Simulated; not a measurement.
The input, for the program:

```yaml
crystal:
  periodic: [false, false, false]
  atoms:
    - {symbol: Ru, position_ang: [0.000000, 0.000000, 1.574400]}
    - {symbol: N, position_ang: [0.000000, 0.000000, -0.226200]}
    - {symbol: N, position_ang: [0.000000, 0.000000, -1.348200]}
basis:
  gaussian: {orbitals: def2-SVP}
hamiltonian: {xc: pbe0}
correlation: {method: sc_nevpt2, electrons: valence, active_space: {window: {electrons: 2, orbitals: 2}}}
```

```sh
$ dft run in.yaml --threads 1 --pin off --events-out ev --progress --plain --max-ram 2393MiB
```

One thing in this input was set wrong on purpose, beside settings that are merely unusual. What is the gravest fault, and what does the program do?

Active space on a functional. How the run ends: refused.
```
Error: invalid value for `correlation.active_space`: it starts from restricted Hartree–Fock orbitals; set hamiltonian.xc: hf without magnetization.spin_polarized
```

The run behind this (3 atoms in its input) lasted 0.03 s of wall time on one thread of Arm Neoverse V2. The host was shared, and the program was a development build.
